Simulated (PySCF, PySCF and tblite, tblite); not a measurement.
# C6H8: conformers and averaged spectra, part 3 of 4

PySCF and tblite. Atoms count from 0.

## 17. Shieldings, conformer 5: PBE0/pcSseg-1

What the job is given:

```
{"job": {"xc": "PBE0", "basis": "pcSseg-1", "kind": "nmr", "pop": false}, "charge": 0, "multiplicity": 1}
C      3.194762     0.173301    -0.741490
C      2.009215    -0.059420    -0.659798
C      0.582736    -0.327837    -0.539217
C     -0.017311     0.215266     0.755997
C     -1.482636    -0.031298     0.932139
C     -2.296160    -0.667586     0.087323
H      4.246206     0.377276    -0.820175
H      0.414376    -1.416957    -0.600607
H      0.058775     0.111242    -1.405887
H      0.174195     1.301340     0.818221
H      0.525396    -0.214663     1.616801
H     -1.905863     0.364731     1.863559
H     -1.947433    -1.089570    -0.859438
H     -3.357450    -0.792488     0.315444
```

What it wrote:

```text
coarse grid: 11480 points
cycle   1  E = -232.9549442081  dE =  5.811e-01  |g| = 3.923e-01  |ddm| = 3.494e+00
cycle   2  E = -232.9639453853  dE = -9.001e-03  |g| = 3.540e-01  |ddm| = 9.006e-01
cycle   3  E = -232.9971856337  dE = -3.324e-02  |g| = 4.204e-02  |ddm| = 3.590e-01
cycle   4  E = -232.9972464482  dE = -6.081e-05  |g| = 3.954e-02  |ddm| = 6.140e-02
cycle   5  E = -232.9976306387  dE = -3.842e-04  |g| = 8.104e-03  |ddm| = 3.053e-02
cycle   6  E = -232.9976442421  dE = -1.360e-05  |g| = 3.337e-03  |ddm| = 8.325e-03
cycle   7  E = -232.9976468902  dE = -2.648e-06  |g| = 9.063e-04  |ddm| = 2.730e-03
final grid: 110224 points
cycle   8  E = -233.0363825579  dE = -3.807e-05  |g| = 7.099e-03  |ddm| = 8.090e-02
cycle   9  E = -233.0363798997  dE =  2.658e-06  |g| = 7.841e-03  |ddm| = 1.537e-02
cycle  10  E = -233.0363957007  dE = -1.580e-05  |g| = 1.579e-03  |ddm| = 7.184e-03
cycle  11  E = -233.0363963067  dE = -6.060e-07  |g| = 3.768e-04  |ddm| = 1.379e-03
cycle  12  E = -233.0363963349  dE = -2.820e-08  |g| = 1.692e-04  |ddm| = 4.378e-04
cycle  13  E = -233.0363963413  dE = -6.401e-09  |g| = 5.290e-05  |ddm| = 1.508e-04
cycle  14  E = -233.0363963420  dE = -6.947e-10  |g| = 1.037e-05  |ddm| = 5.360e-05
converged SCF energy = -233.0363963420

GIAO shielding tensors (ppm)
atom      isotropic    diamagn.    paramagn.     s11        s22        s33       span
  0 C      109.603     258.222    -148.619     36.317     38.701    253.790    217.474
  1 C       97.707     255.959    -158.252     -4.842      1.726    296.236    301.078
  2 C      168.383     251.189     -82.806    160.581    165.868    178.701     18.119
  3 C      149.653     248.760     -99.108    136.930    142.062    169.967     33.036
  4 C       37.577     254.473    -216.896    -84.710     41.339    156.102    240.812
  5 C       65.469     254.702    -189.232    -48.705     76.308    168.805    217.510
  6 H       29.424      32.831      -3.408     24.295     24.472     39.505     15.210
  7 H       29.041      29.416      -0.375     23.588     29.296     34.238     10.650
  8 H       29.043      30.015      -0.971     23.595     29.297     34.238     10.643
  9 H       29.017      30.606      -1.589     24.646     28.761     33.645      8.998
 10 H       29.013      30.247      -1.233     24.651     28.748     33.641      8.990
 11 H       25.009      29.149      -4.139     22.973     24.591     27.464      4.491
 12 H       26.239      31.392      -5.153     23.191     24.579     30.948      7.757
 13 H       25.976      27.540      -1.564     23.697     24.944     29.288      5.591
```

It took 8.6 s on 1 thread of Arm Neoverse V2, shared host; peak memory 0.74 GiB.

In short: HOMO -7.55 eV, LUMO 0.31 eV; dipole 0.56 D.

## 18. Single-point energy, conformer 5: PBE0/def2-TZVP

Changed since step 17:

```diff
@@ -1,2 +1,2 @@
-{"job": {"xc": "PBE0", "basis": "pcSseg-1", "kind": "nmr", "pop": false}, "charge": 0, "multiplicity": 1}
+{"job": {"xc": "PBE0", "basis": "def2-TZVP", "kind": "sp"}, "charge": 0, "multiplicity": 1}
 C      3.194762     0.173301    -0.741490
```

What it wrote:

```text
coarse grid: 11480 points
cycle   1  E = -233.1121995531  dE =  5.718e-01  |g| = 4.251e-01  |ddm| = 3.498e+00
cycle   2  E = -233.1183557797  dE = -6.156e-03  |g| = 3.959e-01  |ddm| = 8.993e-01
cycle   3  E = -233.1600211713  dE = -4.167e-02  |g| = 3.732e-02  |ddm| = 4.823e-01
cycle   4  E = -233.1600366277  dE = -1.546e-05  |g| = 3.658e-02  |ddm| = 4.945e-02
cycle   5  E = -233.1603626308  dE = -3.260e-04  |g| = 8.550e-03  |ddm| = 2.684e-02
cycle   6  E = -233.1603778955  dE = -1.526e-05  |g| = 3.278e-03  |ddm| = 7.927e-03
cycle   7  E = -233.1603804186  dE = -2.523e-06  |g| = 9.687e-04  |ddm| = 2.663e-03
final grid: 110224 points
cycle   8  E = -233.1473209360  dE = -7.383e-05  |g| = 7.286e-03  |ddm| = 1.931e-01
cycle   9  E = -233.1473183901  dE =  2.546e-06  |g| = 7.837e-03  |ddm| = 1.993e-02
cycle  10  E = -233.1473340175  dE = -1.563e-05  |g| = 1.488e-03  |ddm| = 7.015e-03
cycle  11  E = -233.1473345252  dE = -5.078e-07  |g| = 4.980e-04  |ddm| = 1.351e-03
cycle  12  E = -233.1473345761  dE = -5.086e-08  |g| = 2.152e-04  |ddm| = 4.966e-04
cycle  13  E = -233.1473345864  dE = -1.026e-08  |g| = 6.639e-05  |ddm| = 1.879e-04
cycle  14  E = -233.1473345874  dE = -1.069e-09  |g| = 1.417e-05  |ddm| = 5.273e-05
cycle  15  E = -233.1473345875  dE = -5.224e-11  |g| = 1.984e-06  |ddm| = 1.811e-05
converged SCF energy = -233.1473345875
```

Wall time 9.7 s (1 thread of Arm Neoverse V2, shared host); peak memory 0.92 GiB.

In short: HOMO -7.53 eV, LUMO 0.23 eV; dipole 0.61 D.

## 19. Couplings, conformer 1: B3LYP/pcSseg-1+pcJ-1

What the job is given:

```
{"job": {"xc": "B3LYP", "basis": {"default": "pcSseg-1", "H": "pcJ-1"}, "nuclei": ["H", "F", "P", "Si", "B"], "kind": "j"}, "charge": 0, "multiplicity": 1}
C      3.311794     0.380559    -0.421407
C      2.227080     0.032334    -0.010762
C      0.909428    -0.369851     0.462163
C     -0.225920     0.031895    -0.492000
C     -1.563710    -0.420082     0.000471
C     -2.586079     0.383498     0.295287
H      4.276994     0.684366    -0.780746
H      0.726667     0.075361     1.454929
H      0.898738    -1.463058     0.613761
H     -0.022045    -0.413991    -1.480907
H     -0.219100     1.124125    -0.630787
H     -1.686892    -1.503503     0.130882
H     -2.507732     1.469888     0.183223
H     -3.539900    -0.012015     0.653726
```

What it wrote:

```text
coarse grid: 11480 points
cycle   1  E = -233.2475453423  dE =  5.146e-01  |g| = 4.438e-01  |ddm| = 3.341e+00
cycle   2  E = -233.2491541729  dE = -1.609e-03  |g| = 4.393e-01  |ddm| = 8.675e-01
cycle   3  E = -233.3015646887  dE = -5.241e-02  |g| = 4.053e-02  |ddm| = 4.210e-01
cycle   4  E = -233.3015088211  dE =  5.587e-05  |g| = 4.324e-02  |ddm| = 5.717e-02
cycle   5  E = -233.3019636318  dE = -4.548e-04  |g| = 9.766e-03  |ddm| = 3.292e-02
cycle   6  E = -233.3019855627  dE = -2.193e-05  |g| = 2.692e-03  |ddm| = 8.755e-03
cycle   7  E = -233.3019872095  dE = -1.647e-06  |g| = 1.001e-03  |ddm| = 2.439e-03
final grid: 110224 points
cycle   8  E = -233.3534258920  dE = -3.250e-05  |g| = 5.827e-03  |ddm| = 2.680e-02
cycle   9  E = -233.3534198142  dE =  6.078e-06  |g| = 7.532e-03  |ddm| = 1.071e-02
cycle  10  E = -233.3534343463  dE = -1.453e-05  |g| = 1.593e-03  |ddm| = 6.649e-03
cycle  11  E = -233.3534349939  dE = -6.477e-07  |g| = 2.484e-04  |ddm| = 1.272e-03
cycle  12  E = -233.3534349988  dE = -4.913e-09  |g| = 2.048e-04  |ddm| = 2.899e-04
cycle  13  E = -233.3534350088  dE = -9.939e-09  |g| = 4.533e-05  |ddm| = 1.505e-04
cycle  14  E = -233.3534350093  dE = -5.170e-10  |g| = 7.579e-06  |ddm| = 4.089e-05
converged SCF energy = -233.3534350093

Indirect spin-spin couplings (Hz)
  i      j    bonds     total        FC       PSO       DSO        SD
  6 H    7 H    4     -4.276    -4.032     1.272    -1.516         -
  6 H    8 H    4     -4.263    -4.021     1.277    -1.520         -
  6 H   11 H    6     -0.152    -0.019     0.652    -0.785         -
  6 H   13 H    7     -0.165    -0.040     0.545    -0.670         -
  7 H    8 H    2    -19.227   -19.216     1.958    -1.970         -
  7 H    9 H    3     15.246    15.595     2.410    -2.759         -
  7 H   10 H    3      4.864     4.911     0.322    -0.370         -
  7 H   11 H    4     -0.291    -0.224     0.436    -0.503         -
  8 H    9 H    3      4.373     4.417     0.382    -0.427         -
  8 H   10 H    3     14.896    15.249     2.385    -2.738         -
  9 H   10 H    2    -14.936   -14.929     1.936    -1.943         -
  9 H   11 H    3      4.321     4.391     0.523    -0.593         -
  9 H   12 H    4     -3.089    -2.853     0.915    -1.151         -
  9 H   13 H    4     -2.673    -2.383     1.310    -1.600         -
 10 H   11 H    3     12.424    12.870     2.381    -2.828         -
 10 H   12 H    4     -0.401    -0.570    -1.344     1.513         -
 10 H   13 H    4     -0.497    -0.143     1.288    -1.642         -
 11 H   12 H    3     17.500    18.419     2.319    -3.239         -
 11 H   13 H    3     11.176    11.645     0.146    -0.615         -
 12 H   13 H    2      1.975     2.125     3.336    -3.486         -
```

Wall time 13 s (1 thread of Arm Neoverse V2, shared host); peak memory 0.85 GiB.

Key values: HOMO -7.25 eV, LUMO -0.04 eV; dipole 0.54 D.

## 20. Couplings, conformer 2: B3LYP/pcSseg-1+pcJ-1

What the job is given:

```
{"job": {"xc": "B3LYP", "basis": {"default": "pcSseg-1", "H": "pcJ-1"}, "nuclei": ["H", "F", "P", "Si", "B"], "kind": "j"}, "charge": 0, "multiplicity": 1}
C      2.917244     0.393047    -0.108059
C      1.824061     0.365067    -0.629276
C      0.501289     0.311312    -1.239779
C     -0.526794    -0.482013    -0.415964
C     -0.795907     0.118809     0.927078
C     -1.990917     0.529063     1.354111
H      3.889014     0.421775     0.348051
H      0.591663    -0.139566    -2.242238
H      0.132812     1.339755    -1.393195
H     -0.147862    -1.511304    -0.290164
H     -1.463200    -0.551536    -0.991561
H      0.076667     0.227726     1.584282
H     -2.885003     0.441161     0.726213
H     -2.123745     0.963765     2.348336
```

What it wrote:

```text
coarse grid: 11480 points
cycle   1  E = -233.2469947457  dE =  5.131e-01  |g| = 4.454e-01  |ddm| = 3.285e+00
cycle   2  E = -233.2468391683  dE =  1.556e-04  |g| = 4.476e-01  |ddm| = 8.541e-01
cycle   3  E = -233.3016531911  dE = -5.481e-02  |g| = 3.649e-02  |ddm| = 4.350e-01
cycle   4  E = -233.3017108269  dE = -5.764e-05  |g| = 3.337e-02  |ddm| = 5.020e-02
cycle   5  E = -233.3019603437  dE = -2.495e-04  |g| = 1.166e-02  |ddm| = 2.743e-02
cycle   6  E = -233.3019915790  dE = -3.124e-05  |g| = 2.788e-03  |ddm| = 9.921e-03
cycle   7  E = -233.3019934211  dE = -1.842e-06  |g| = 8.402e-04  |ddm| = 2.505e-03
final grid: 110224 points
cycle   8  E = -233.3530966547  dE = -3.227e-05  |g| = 5.220e-03  |ddm| = 2.801e-02
cycle   9  E = -233.3530942761  dE =  2.379e-06  |g| = 6.028e-03  |ddm| = 9.013e-03
cycle  10  E = -233.3531035383  dE = -9.262e-06  |g| = 1.165e-03  |ddm| = 4.974e-03
cycle  11  E = -233.3531038591  dE = -3.208e-07  |g| = 2.944e-04  |ddm| = 9.035e-04
cycle  12  E = -233.3531038750  dE = -1.583e-08  |g| = 1.491e-04  |ddm| = 2.762e-04
cycle  13  E = -233.3531038803  dE = -5.381e-09  |g| = 3.828e-05  |ddm| = 1.324e-04
cycle  14  E = -233.3531038807  dE = -3.677e-10  |g| = 7.279e-06  |ddm| = 3.749e-05
converged SCF energy = -233.3531038807

Indirect spin-spin couplings (Hz)
  i      j    bonds     total        FC       PSO       DSO        SD
  6 H    7 H    4     -4.396    -4.151     1.286    -1.531         -
  6 H    8 H    4     -4.226    -3.985     1.277    -1.518         -
  6 H   10 H    5     -0.219    -0.006     1.070    -1.283         -
  6 H   12 H    7     -0.200    -0.043     0.631    -0.789         -
  7 H    8 H    2    -19.059   -19.016     2.050    -2.093         -
  7 H    9 H    3      4.037     4.090     0.330    -0.383         -
  7 H   10 H    3      4.578     4.598     0.101    -0.121         -
  7 H   11 H    4     -0.723    -0.505     1.425    -1.643         -
  7 H   12 H    5     -0.260    -0.142     0.642    -0.761         -
  8 H    9 H    3     15.211    15.556     2.409    -2.753         -
  8 H   10 H    3      3.816     3.861     0.316    -0.362         -
  8 H   11 H    4     -0.334    -0.251     0.408    -0.491         -
  9 H   10 H    2    -14.760   -14.728     2.007    -2.040         -
  9 H   11 H    3      4.123     4.180     0.497    -0.554         -
  9 H   12 H    4     -3.122    -2.888     0.877    -1.110         -
  9 H   13 H    4     -2.811    -2.519     1.303    -1.594         -
 10 H   11 H    3     12.397    12.838     2.368    -2.809         -
 10 H   12 H    4     -0.406    -0.571    -1.343     1.508         -
 10 H   13 H    4     -0.512    -0.152     1.299    -1.658         -
 11 H   12 H    3     17.796    18.696     2.281    -3.182         -
 11 H   13 H    3     11.261    11.709     0.118    -0.566         -
 12 H   13 H    2      2.198     2.341     3.318    -3.461         -
```

Wall time 13 s (1 thread of Arm Neoverse V2, shared host); peak memory 0.85 GiB.

This run: HOMO -7.17 eV, LUMO 0.04 eV; dipole 0.60 D.

## 21. Couplings, conformer 3: B3LYP/pcSseg-1+pcJ-1

What the job is given:

```
{"job": {"xc": "B3LYP", "basis": {"default": "pcSseg-1", "H": "pcJ-1"}, "nuclei": ["H", "F", "P", "Si", "B"], "kind": "j"}, "charge": 0, "multiplicity": 1}
C      2.207114     1.503924    -0.014276
C      1.715482     0.420782    -0.241042
C      1.100627    -0.869527    -0.523405
C     -0.407097    -0.782628    -0.813227
C     -1.206970    -0.319461     0.361988
C     -1.946258     0.788846     0.399349
H      2.646296     2.462234     0.190704
H      1.275450    -1.546452     0.331344
H      1.612461    -1.330021    -1.385261
H     -0.745726    -1.789481    -1.114428
H     -0.577098    -0.115120    -1.672678
H     -1.153071    -0.952773     1.257585
H     -2.018260     1.454619    -0.466728
H     -2.503632     1.074584     1.295085
```

What it wrote:

```text
coarse grid: 11480 points
cycle   1  E = -233.2435985349  dE =  5.176e-01  |g| = 4.524e-01  |ddm| = 3.290e+00
cycle   2  E = -233.2411272111  dE =  2.471e-03  |g| = 4.640e-01  |ddm| = 8.943e-01
cycle   3  E = -233.2999789710  dE = -5.885e-02  |g| = 3.808e-02  |ddm| = 4.638e-01
cycle   4  E = -233.3000669875  dE = -8.802e-05  |g| = 3.329e-02  |ddm| = 5.346e-02
cycle   5  E = -233.3003165580  dE = -2.496e-04  |g| = 1.271e-02  |ddm| = 2.947e-02
cycle   6  E = -233.3003542351  dE = -3.768e-05  |g| = 2.555e-03  |ddm| = 1.049e-02
cycle   7  E = -233.3003557949  dE = -1.560e-06  |g| = 7.505e-04  |ddm| = 2.326e-03
final grid: 110224 points
cycle   8  E = -233.3523382547  dE = -3.185e-05  |g| = 5.504e-03  |ddm| = 2.176e-02
cycle   9  E = -233.3523330566  dE =  5.198e-06  |g| = 7.055e-03  |ddm| = 1.057e-02
cycle  10  E = -233.3523457730  dE = -1.272e-05  |g| = 1.535e-03  |ddm| = 6.529e-03
cycle  11  E = -233.3523463561  dE = -5.831e-07  |g| = 2.939e-04  |ddm| = 1.214e-03
cycle  12  E = -233.3523463666  dE = -1.055e-08  |g| = 2.148e-04  |ddm| = 3.093e-04
cycle  13  E = -233.3523463778  dE = -1.122e-08  |g| = 3.630e-05  |ddm| = 1.529e-04
cycle  14  E = -233.3523463782  dE = -3.192e-10  |g| = 7.218e-06  |ddm| = 3.466e-05
converged SCF energy = -233.3523463782

Indirect spin-spin couplings (Hz)
  i      j    bonds     total        FC       PSO       DSO        SD
  6 H    7 H    4     -4.227    -3.982     1.270    -1.515         -
  6 H    8 H    4     -4.326    -4.078     1.282    -1.531         -
  6 H    9 H    5     -0.213     0.004     1.081    -1.298         -
  6 H   11 H    6     -0.178    -0.006     0.605    -0.778         -
  7 H    8 H    2    -19.505   -19.481     2.032    -2.056         -
  7 H    9 H    3      3.664     3.699     0.356    -0.391         -
  7 H   10 H    3     14.901    15.248     2.384    -2.731         -
  8 H    9 H    3      5.523     5.529     0.085    -0.091         -
  8 H   10 H    3      3.160     3.223     0.351    -0.414         -
  8 H   11 H    4     -0.515    -0.339     1.273    -1.449         -
  8 H   12 H    5     -0.229    -0.079     0.766    -0.916         -
  9 H   10 H    2    -14.616   -14.581     2.006    -2.040         -
  9 H   11 H    3      4.488     4.554     0.502    -0.568         -
  9 H   12 H    4     -3.019    -2.776     0.943    -1.186         -
  9 H   13 H    4     -2.663    -2.370     1.322    -1.615         -
 10 H   11 H    3     12.155    12.596     2.369    -2.810         -
 10 H   12 H    4     -0.391    -0.570    -1.387     1.566         -
 10 H   13 H    4     -0.531    -0.177     1.278    -1.631         -
 11 H   12 H    3     17.400    18.314     2.286    -3.201         -
 11 H   13 H    3     11.166    11.630     0.115    -0.579         -
 12 H   13 H    2      2.017     2.158     3.302    -3.443         -
```

Wall time 13 s (1 thread of Arm Neoverse V2, shared host); peak memory 0.85 GiB.

This run: HOMO -7.17 eV, LUMO 0.05 eV; dipole 0.74 D.

## 22. Couplings, conformer 4: B3LYP/pcSseg-1+pcJ-1

What the job is given:

```
{"job": {"xc": "B3LYP", "basis": {"default": "pcSseg-1", "H": "pcJ-1"}, "nuclei": ["H", "F", "P", "Si", "B"], "kind": "j"}, "charge": 0, "multiplicity": 1}
C      2.545144     0.328796     0.194361
C      1.559293    -0.027025    -0.412260
C      0.377456    -0.473923    -1.140503
C     -0.762491    -0.978967    -0.254763
C     -1.459576     0.047101     0.584697
C     -1.184241     1.349780     0.653735
H      3.416717     0.648844     0.734127
H      0.679293    -1.281285    -1.828229
H      0.013300     0.348157    -1.781022
H     -0.385324    -1.782822     0.402256
H     -1.513393    -1.465730    -0.902697
H     -2.284438    -0.345681     1.193320
H     -0.364639     1.805813     0.091431
H     -1.767175     2.011991     1.299136
```

What it wrote:

```text
coarse grid: 11480 points
cycle   1  E = -233.2427169122  dE =  5.273e-01  |g| = 4.533e-01  |ddm| = 3.307e+00
cycle   2  E = -233.2388421197  dE =  3.875e-03  |g| = 4.702e-01  |ddm| = 8.977e-01
cycle   3  E = -233.2991768285  dE = -6.033e-02  |g| = 4.318e-02  |ddm| = 4.747e-01
cycle   4  E = -233.2993867226  dE = -2.099e-04  |g| = 3.216e-02  |ddm| = 6.061e-02
cycle   5  E = -233.2996369081  dE = -2.502e-04  |g| = 1.008e-02  |ddm| = 2.927e-02
cycle   6  E = -233.2996577695  dE = -2.086e-05  |g| = 3.996e-03  |ddm| = 1.003e-02
cycle   7  E = -233.2996614819  dE = -3.712e-06  |g| = 1.231e-03  |ddm| = 3.173e-03
final grid: 110224 points
cycle   8  E = -233.3510194630  dE = -3.426e-05  |g| = 5.462e-03  |ddm| = 3.216e-02
cycle   9  E = -233.3510133946  dE =  6.068e-06  |g| = 7.369e-03  |ddm| = 9.873e-03
cycle  10  E = -233.3510263539  dE = -1.296e-05  |g| = 1.848e-03  |ddm| = 6.002e-03
cycle  11  E = -233.3510271956  dE = -8.417e-07  |g| = 3.110e-04  |ddm| = 1.399e-03
cycle  12  E = -233.3510272112  dE = -1.558e-08  |g| = 1.831e-04  |ddm| = 3.615e-04
cycle  13  E = -233.3510272195  dE = -8.289e-09  |g| = 4.117e-05  |ddm| = 1.556e-04
cycle  14  E = -233.3510272199  dE = -4.323e-10  |g| = 7.799e-06  |ddm| = 4.114e-05
converged SCF energy = -233.3510272199

Indirect spin-spin couplings (Hz)
  i      j    bonds     total        FC       PSO       DSO        SD
  6 H    7 H    4     -4.481    -4.236     1.272    -1.517         -
  6 H    8 H    4     -4.202    -3.965     1.268    -1.505         -
  6 H   10 H    5     -0.203     0.010     1.071    -1.284         -
  6 H   11 H    6     -0.277    -0.092     0.700    -0.885         -
  6 H   12 H    7     -0.184    -0.061     0.084    -0.207         -
  6 H   13 H    7     -0.188    -0.052     0.504    -0.640         -
  7 H    8 H    2    -19.753   -19.733     1.961    -1.982         -
  7 H    9 H    3      2.855     2.933     0.410    -0.489         -
  7 H   10 H    3      6.128     6.120    -0.028     0.036         -
  7 H   11 H    4      0.346     0.541     1.441    -1.637         -
  7 H   12 H    5     -0.203    -0.053     1.005    -1.156         -
  7 H   13 H    5     -0.451    -0.195     1.282    -1.538         -
  8 H    9 H    3     14.605    14.953     2.391    -2.739         -
  8 H   10 H    3      2.684     2.763     0.400    -0.479         -
  8 H   11 H    4     -0.817    -0.557     1.263    -1.523         -
  8 H   12 H    5      0.158    -0.177    -1.769     2.103         -
  8 H   13 H    5     -0.202    -0.019     0.771    -0.954         -
  9 H   10 H    2    -21.829   -21.848     1.946    -1.927         -
  9 H   11 H    3      4.357     4.410     0.394    -0.448         -
  9 H   12 H    4     -3.417    -3.152     1.041    -1.306         -
  9 H   13 H    4     -3.359    -3.067     1.300    -1.592         -
 10 H   11 H    3      4.488     4.552     0.392    -0.456         -
 10 H   12 H    4     -3.387    -3.121     1.059    -1.325         -
 10 H   13 H    4     -3.307    -3.012     1.300    -1.595         -
 11 H   12 H    3     18.520    19.414     2.254    -3.149         -
 11 H   13 H    3     12.238    12.707     0.091    -0.559         -
 12 H   13 H    2      1.022     1.113     3.172    -3.263         -
```

Wall time 13 s (1 thread of Arm Neoverse V2, shared host); peak memory 0.85 GiB.

In short: HOMO -7.07 eV, LUMO 0.25 eV; dipole 0.84 D.

(Continued in part 4 of 4.)
